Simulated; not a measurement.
HClO, charge +2, singlet, at a GFN2-xTB geometry of the parent state (a state made from the parent by changing its charge); the program with MP2/cc-pVDZ.

Input for the program:
Input:
```yaml
crystal:
  periodic: [false, false, false]
  atoms:
    - {symbol: O, position_ang: [-0.00874070, 1.09829644, 0.01643599]}
    - {symbol: H, position_ang: [-0.94458229, 1.33506531, 0.00439258]}
    - {symbol: Cl, position_ang: [0.05967693, -0.59537863, -0.00799297]}
basis:
  gaussian:
    orbitals: cc-pVDZ
total_charge: 2
magnetization: {spin_polarized: false}
correlation: {method: mp2}
```

It wrote (shortened):

```
Functional definition: HF
366 factors; integrals over basis functions are off by at most 1.4e-3 eV
mean field evaluation 1: about -14509.5665 eV, gradient 7.5e1 eV
mean field evaluation 2: about -14509.5679 eV, gradient 7.5e1 eV
mean field evaluation 4: about -14521.1776 eV, gradient 7.8e0 eV
mean field evaluation 8: about -14521.3653 eV, gradient 2.0e-1 eV
mean field evaluation 16: about -14518.0862 eV, gradient 1.1e1 eV
mean field evaluation 32: about -14520.1674 eV, gradient 1.5e0 eV
mean field evaluation 64: about -14520.0204 eV, gradient 2.3e0 eV
mean field -14521.36571590 eV, -533.6503471241 hartree, gradient 3.1e-6 eV, S^2 0.000000; 8 other end points of the search recorded, 0 dependent functions left out; unrestricted orbitals would lower it
mean field evaluation 96: about -14523.9698 eV, gradient 6.8e-2 eV
unrestricted determinant -14523.97129734 eV, -533.7461004758 hartree, S^2 1.0706
6 core orbitals not correlated
reference -14521.36571590 eV, -533.6503471241 hartree; 6, 6 occupied and 25, 25 virtual orbitals, 366 factors
second order -10.83905547 eV of doubles, -0.00000000 eV of singles
Total energy: -14532.20477137 eV, -534.0486750656 hartree
```
